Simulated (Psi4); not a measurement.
# [CHO3]− (bicarbonate): M06-2X/aug-cc-pVDZ, part 2 of 2

Psi4 1.11. Earlier steps stand in the parts before.

**3. The triplet: energy and forces at UM06-2X/aug-cc-pVDZ**

The input, job.inp:

```
memory 1.6 GB

molecule {
  -1 3
  O
  C 1 1.246629
  O 2 1.230616 1 132.16536
  O 2 1.429249 3 114.25852 1 179.99743
  H 4 0.962366 2 101.84984 3 -179.99254
  units angstrom
  symmetry c1
  no_reorient
  no_com
}

set basis aug-cc-pVDZ
set reference uks
set puream true
set e_convergence 1e-09
set d_convergence 1e-08
set scf_type pk
set dft_radial_points 99
set dft_spherical_points 590
set maxiter 200

e_tot, wfn = gradient('m06-2x', return_wfn=True)
```

Command:

```
psi4 job.inp job.out -n 1
```

job.out:

```text
Psi4 1.11 release

gradient() will perform analytic gradient computation.

   => Loading Basis Set <=

    Name: AUG-CC-PVDZ
    Role: ORBITAL
    Keyword: BASIS

         ---------------------------------------------------------
                                   SCF
                              UKS Reference
                        1 Threads,   1525 MiB Core
         ---------------------------------------------------------

  ==> Geometry <==

    Molecular point group: c1
    Full point group: C1

    Geometry (in Angstrom), charge = -1, multiplicity = 3:

       Center              X                  Y                   Z               Mass
    ------------   -----------------  -----------------  -----------------  -----------------
         O            0.000018166495    -0.135184172822    -1.282742572304    15.994914619570
         C            0.000018166495    -0.135184172822    -0.036113572304    12.000000000000
         O            0.000018166495    -1.047329760969     0.789965216602    15.994914619570
         O           -0.000040281659     1.174764710920     0.535538964269    15.994914619570
         H           -0.000153637088     1.732600576689    -0.248659640657     1.007825032230

  Running in c1 symmetry.

  Rotational constants: A =      0.41399  B =      0.38842  C =      0.20040 [cm^-1]
  Rotational constants: A =  12410.97232  B =  11644.41419  C =   6007.73977 [MHz]
  Nuclear repulsion =  113.495524753806748

  Charge       = -1
  Multiplicity = 3
  Electrons    = 32
  Nalpha       = 17
  Nbeta        = 15

  ==> Algorithm <==

  SCF Algorithm Type is PK.
  DIIS enabled.
  MOM disabled.
  Fractional occupation disabled.
  Guess Type is SAD.
  Energy threshold   = 1.00e-09
  Density threshold  = 1.00e-08
  Integral threshold = 1.00e-12

  ==> Primary Basis <==

  Basis Set: AUG-CC-PVDZ
    Blend: AUG-CC-PVDZ
    Number of shells: 41
    Number of basis functions: 101
    Number of Cartesian functions: 109
    Spherical Harmonics?: true
    Max angular momentum: 2

  ==> DFT Potential <==

   => LibXC <=

    Version 7.1.2

   => Composite Functional: M06-2X <=

    Deriv               =              1
    GGA                 =           TRUE
    Meta                =           TRUE

    Exchange Hybrid     =           TRUE
    MP2 Hybrid          =          FALSE

   => Exchange Functionals <=

    1.0000   XC_HYB_MGGA_X_M06_2X

   => Exact (HF) Exchange <=

    0.5400               HF

   => Correlation Functionals <=

    1.0000   XC_MGGA_C_M06_2X

   => LibXC Density Thresholds  <==

    XC_MGGA_C_M06_2X:  1.00E-12
    XC_HYB_MGGA_X_M06_2X:  1.00E-15

   => Molecular Quadrature <=

    Radial Scheme          =       TREUTLER
    Pruning Scheme         =           NONE
    Nuclear Scheme         =       TREUTLER

    Blocking Scheme        =         OCTREE
    BS radius alpha        =              1
    Pruning alpha          =              1
    Radial Points          =             99
    Spherical Points       =            590
    Total Points           =         283729
    Total Blocks           =           2104
    Max Points             =            255
    Max Functions          =            101
    Weights Tolerance      =       1.00E-15

  ==> Integral Setup <==

  Using in-core PK algorithm.
   Calculation information:
      Number of atoms:                   5
      Number of AO shells:              41
      Number of primitives:            107
      Number of atomic orbitals:       109
      Number of basis functions:       101

      Integral cutoff                 1.00e-12
      Number of threads:                 1

  Performing in-core PK
  Using 26537952 doubles for integral storage.
  We computed 370979 shell quartets total.
  Whereas there are 371091 unique shell quartets.

  ==> DiskJK: Disk-Based J/K Matrices <==

    J tasked:                  Yes
    K tasked:                  Yes
    wK tasked:                  No
    Memory [MiB]:              793
    Schwarz Cutoff:          1E-12

  Cached 16.7% of DFT collocation blocks in 0.320 [GiB].

  Minimum eigenvalue in the overlap matrix is 8.0649898873E-04.
  Reciprocal condition number of the overlap matrix is 1.0444876762E-04.
    Using symmetric orthogonalization.

  ==> Pre-Iterations <==

  SCF Guess: Superposition of Atomic Densities via on-the-fly atomic UHF (no occupation information).

   -------------------------
    Irrep   Nso     Nmo
   -------------------------
     A        101     101
   -------------------------
    Total     101     101
   -------------------------

  ==> Iterations <==

                        Total Energy        Delta E     RMS |[F,P]|

   @UKS iter SAD:  -263.57370615236061   -2.63574e+02   0.00000e+00
   @UKS iter   1:  -263.94246523417013   -3.68759e-01   6.69383e-03 ADIIS/DIIS
   @UKS iter   2:  -263.73637641386165    2.06089e-01   1.01080e-02 ADIIS/DIIS
   @UKS iter   3:  -264.18956027380733   -4.53184e-01   2.62921e-03 ADIIS/DIIS
   @UKS iter   4:  -264.21462727171991   -2.50670e-02   1.36520e-03 ADIIS/DIIS
   @UKS iter   5:  -264.22519889760855   -1.05716e-02   4.05898e-04 ADIIS/DIIS
   @UKS iter   6:  -264.22602533644550   -8.26439e-04   2.23944e-04 ADIIS/DIIS
   @UKS iter   7:  -264.22669693718109   -6.71601e-04   1.36583e-04 ADIIS/DIIS
   @UKS iter   8:  -264.22700167306857   -3.04736e-04   1.03149e-04 ADIIS/DIIS
   @UKS iter   9:  -264.22723730465520   -2.35632e-04   9.37790e-05 DIIS
   @UKS iter  10:  -264.22731973537390   -8.24307e-05   7.66635e-05 DIIS
   @UKS iter  11:  -264.22740709145404   -8.73561e-05   6.67215e-05 DIIS
   @UKS iter  12:  -264.22753737721553   -1.30286e-04   6.02140e-05 DIIS
   @UKS iter  13:  -264.22770788473275   -1.70508e-04   4.94757e-05 DIIS
   @UKS iter  14:  -264.22790199791609   -1.94113e-04   2.83053e-05 DIIS
   @UKS iter  15:  -264.22793573984660   -3.37419e-05   4.19956e-05 DIIS
   @UKS iter  16:  -264.22803498243428   -9.92426e-05   3.56323e-05 DIIS
   @UKS iter  17:  -264.22802779605058    7.18638e-06   2.46858e-05 DIIS
   @UKS iter  18:  -264.22805601774996   -2.82217e-05   7.41663e-06 DIIS
   @UKS iter  19:  -264.22805785769867   -1.83995e-06   7.69737e-06 DIIS
   @UKS iter  20:  -264.22805840514280   -5.47444e-07   1.13875e-06 DIIS
   @UKS iter  21:  -264.22805844766145   -4.25186e-08   1.18689e-06 DIIS
   @UKS iter  22:  -264.22805847033027   -2.26688e-08   3.14031e-07 DIIS
   @UKS iter  23:  -264.22805847031123    1.90425e-11   6.04237e-07 DIIS
   @UKS iter  24:  -264.22805847408779   -3.77656e-09   1.87726e-07 DIIS
   @UKS iter  25:  -264.22805847434552   -2.57728e-10   5.68950e-08 DIIS
   @UKS iter  26:  -264.22805847445591   -1.10390e-10   9.53737e-09 DIIS
  Energy and wave function converged.

  ==> Post-Iterations <==

   Electrons on quadrature grid:
      Nalpha   =   17.0000541980 ; deviation = 5.420e-05
      Nbeta    =   14.9999999711 ; deviation = -2.886e-08
      Ntotal   =   32.0000541692 ; deviation = 5.417e-05

   @Spin Contamination Metric:   1.064135737E-02
   @S^2 Expected:                2.000000000E+00
   @S^2 Observed:                2.010641357E+00
   @S   Expected:                1.000000000E+00
   @S   Observed:                1.000000000E+00

    Orbital Energies [Eh]
    ---------------------

    Alpha Occupied:

       1A    -19.646776     2A    -19.559648     3A    -19.546764
       4A    -10.627587     5A     -1.186886     6A     -1.064050
       7A     -1.027327     8A     -0.580131     9A     -0.528788
      10A     -0.493952    11A     -0.471647    12A     -0.411229
      13A     -0.345442    14A     -0.319726    15A     -0.286066
      16A     -0.279835    17A      0.050897

    Alpha Virtual:

      18A      0.150974    19A      0.168882    20A      0.178230
      21A      0.191349    22A      0.202820    23A      0.265959
      24A      0.269046    25A      0.298692    26A      0.298753
      27A      0.306313    28A      0.337456    29A      0.342811
      30A      0.361052    31A      0.368027    32A      0.375621
      33A      0.378342    34A      0.418236    35A      0.426389
      36A      0.464101    37A      0.471948    38A      0.554275
      39A      0.571965    40A      0.579874    41A      0.621569
      42A      0.682820    43A      0.685158    44A      0.696720
      45A      0.724685    46A      0.763371    47A      0.815665
      48A      0.861101    49A      0.891078    50A      0.935944
      51A      1.009916    52A      1.040988    53A      1.047607
      54A      1.094868    55A      1.107774    56A      1.146699
      57A      1.164805    58A      1.183906    59A      1.211612
      60A      1.239054    61A      1.250572    62A      1.253720
      63A      1.335080    64A      1.359441    65A      1.421889
      66A      1.461287    67A      1.535471    68A      1.553124
      69A      1.646709    70A      1.646970    71A      1.740963
      72A      1.832812    73A      1.863612    74A      1.914032
      75A      1.937055    76A      1.982871    77A      2.103833
      78A      2.130932    79A      2.248661    80A      2.360663
      81A      2.433036    82A      2.494311    83A      2.675769
      84A      2.795020    85A      2.901458    86A      3.039008
      87A      3.362662    88A      3.413848    89A      3.432996
      90A      3.462881    91A      3.493148    92A      3.499449
      93A      3.512198    94A      3.534433    95A      3.546541
      96A      3.562532    97A      3.638271    98A      3.719200
      99A      3.829493   100A      3.872799   101A      4.043871

    Beta Occupied:

       1A    -19.631769     2A    -19.556758     3A    -19.542009
       4A    -10.628467     5A     -1.151756     6A     -1.031528
       7A     -1.014041     8A     -0.560936     9A     -0.502005
      10A     -0.458759    11A     -0.435125    12A     -0.375575
      13A     -0.300653    14A     -0.273115    15A     -0.248020

    Beta Virtual:

      16A     -0.054699    17A      0.131579    18A      0.174629
      19A      0.177890    20A      0.185405    21A      0.197346
      22A      0.233495    23A      0.256390    24A      0.262058
      25A      0.266588    26A      0.276968    27A      0.323463
      28A      0.333764    29A      0.350799    30A      0.362317
      31A      0.376215    32A      0.402402    33A      0.435753
      34A      0.437816    35A      0.447670    36A      0.463229
      37A      0.481996    38A      0.560966    39A      0.569529
      40A      0.578968    41A      0.615901    42A      0.654011
      43A      0.670861    44A      0.701175    45A      0.724895
      46A      0.744931    47A      0.812190    48A      0.862884
      49A      0.896493    50A      0.935271    51A      1.002104
      52A      1.043878    53A      1.049974    54A      1.094369
      55A      1.108842    56A      1.136413    57A      1.155330
      58A      1.178338    59A      1.206686    60A      1.244943
      61A      1.249330    62A      1.251944    63A      1.335967
      64A      1.362231    65A      1.422177    66A      1.450349
      67A      1.538789    68A      1.552296    69A      1.635908
      70A      1.679795    71A      1.759048    72A      1.831589
      73A      1.863857    74A      1.912786    75A      1.936357
      76A      1.983845    77A      2.106747    78A      2.131765
      79A      2.247059    80A      2.364549    81A      2.438300
      82A      2.500719    83A      2.677486    84A      2.817805
      85A      2.903474    86A      3.046507    87A      3.397229
      88A      3.443487    89A      3.450507    90A      3.470270
      91A      3.498146    92A      3.514064    93A      3.522737
      94A      3.539505    95A      3.562696    96A      3.566431
      97A      3.650793    98A      3.725931    99A      3.842681
     100A      3.883260   101A      4.054145

    Final Occupation by Irrep:
              A
    DOCC [    15 ]
    SOCC [     2 ]
    NA   [    17 ]
    NB   [    15 ]

  @UKS Final Energy:  -264.22805847445591

   => Energetics <=

    Nuclear Repulsion Energy =            113.4955247538067482
    One-Electron Energy =                -590.8533321549045922
    Two-Electron Energy =                 228.2736797196917280
    DFT Exchange-Correlation Energy =     -15.1439307930497922
    Empirical Dispersion Energy =           0.0000000000000000
    VV10 Nonlocal Energy =                  0.0000000000000000
    Total Energy =                       -264.2280584744559064

  UHF NO Occupations:
  HONO-2 :   15  A 1.9966958
  HONO-1 :   16  A 1.0000000
  HONO-0 :   17  A 1.0000000
  LUNO+0 :   18  A 0.0033042
  LUNO+1 :   19  A 0.0007518
  LUNO+2 :   20  A 0.0005155
  LUNO+3 :   21  A 0.0003061

Computation Completed

Properties will be evaluated at   0.000000,   0.000000,   0.000000 [a0]

Properties computed using the SCF density matrix

 Multipole Moments:

 ------------------------------------------------------------------------------------
     Multipole            Electronic (a.u.)      Nuclear  (a.u.)        Total (a.u.)
 ------------------------------------------------------------------------------------

 L = 1.  Multiply by 2.5417464519 to convert [e a0] to [Debye]
 Dipole X            :          0.0005127           -0.0001440            0.0003686
 Dipole Y            :         -4.8160524            1.6242229           -3.1918295
 Dipole Z            :          1.0482125           -0.2329054            0.8153072
 Magnitude           :                                                    3.2943135

 ------------------------------------------------------------------------------------

	total time  =         68 seconds =       1.13 minutes

         ------------------------------------------------------------
                                   SCF GRAD
         ------------------------------------------------------------

  ==> Geometry <==

    Molecular point group: c1
    Full point group: C1

    Geometry (in Angstrom), charge = -1, multiplicity = 3:

       Center              X                  Y                   Z               Mass
    ------------   -----------------  -----------------  -----------------  -----------------
         O            0.000018166495    -0.135184172822    -1.282742572304    15.994914619570
         C            0.000018166495    -0.135184172822    -0.036113572304    12.000000000000
         O            0.000018166495    -1.047329760969     0.789965216602    15.994914619570
         O           -0.000040281659     1.174764710920     0.535538964269    15.994914619570
         H           -0.000153637088     1.732600576689    -0.248659640657     1.007825032230

  Nuclear repulsion =  113.495524753806748

  ==> Basis Set <==

  Basis Set: AUG-CC-PVDZ
    Blend: AUG-CC-PVDZ
    Number of shells: 41
    Number of basis functions: 101
    Number of Cartesian functions: 109
    Spherical Harmonics?: true
    Max angular momentum: 2

  ==> DirectJKGrad: Integral-Direct SCF Gradients <==

    Gradient:                    1
    J tasked:                  Yes
    K tasked:                  Yes
    wK tasked:                  No
    Integrals threads:           1
    Schwarz Cutoff:          1E-12

  ==> DFT Potential <==

   => LibXC <=

    Version 7.1.2

   => Composite Functional: M06-2X <=

    Deriv               =              1
    GGA                 =           TRUE
    Meta                =           TRUE

    Exchange Hybrid     =           TRUE
    MP2 Hybrid          =          FALSE

   => Exchange Functionals <=

    1.0000   XC_HYB_MGGA_X_M06_2X

   => Exact (HF) Exchange <=

    0.5400               HF

   => Correlation Functionals <=

    1.0000   XC_MGGA_C_M06_2X

   => LibXC Density Thresholds  <==

    XC_MGGA_C_M06_2X:  1.00E-12
    XC_HYB_MGGA_X_M06_2X:  1.00E-15

   => Molecular Quadrature <=

    Radial Scheme          =       TREUTLER
    Pruning Scheme         =           NONE
    Nuclear Scheme         =       TREUTLER

    Blocking Scheme        =         OCTREE
    BS radius alpha        =              1
    Pruning alpha          =              1
    Radial Points          =             99
    Spherical Points       =            590
    Total Points           =         283729
    Total Blocks           =           2104
    Max Points             =            255
    Max Functions          =            101
    Weights Tolerance      =       1.00E-15

  -Total Gradient:
     Atom            X                  Y                   Z
    ------   -----------------  -----------------  -----------------
       1       -0.000002272038     0.021336877150     0.038969697037
       2        0.000007475599    -0.057769125203    -0.119350222693
       3       -0.000003064066     0.007107158076     0.040737028851
       4       -0.000005487276     0.060902392997     0.028776242644
       5        0.000003356764    -0.031590881631     0.010864596417

	total time  =          7 seconds =       0.12 minutes

    Psi4 run time: 0:01:14.73
```

Wall time 76 s (1 thread of Intel Xeon 6975P-C (Granite Rapids), shared host); peak memory 0.76 GiB.

**4. Results**

This closing draws on all 2 parts.

At M06-2X/aug-cc-pVDZ:

| quantity | value |
| --- | --- |
| singlet: total energy | -264.41173 Eh |
| singlet: HOMO energy | -3.12 eV |
| singlet: LUMO energy | 3.35 eV |
| singlet: HOMO–LUMO gap (to an unbound level, set by the basis) | 6.47 eV |
| triplet: total energy | -264.22806 Eh |
| triplet: HOMO energy (highest over α and β) | 1.38 eV |
| triplet: ⟨S²⟩ | 2.011 |
| triplet: largest force on an atom | 6.818 eV/Å |
| vertical energy of the triplet above the singlet | 4.998 eV |

**Reading.** At this shape the triplet lies 5.00 eV (482 kJ/mol) above the singlet. For an anion a state so high probably lies above electron detachment. The HOMO (triplet) lies at positive energy, 1.38 eV; only total energies tell whether the electron is bound.
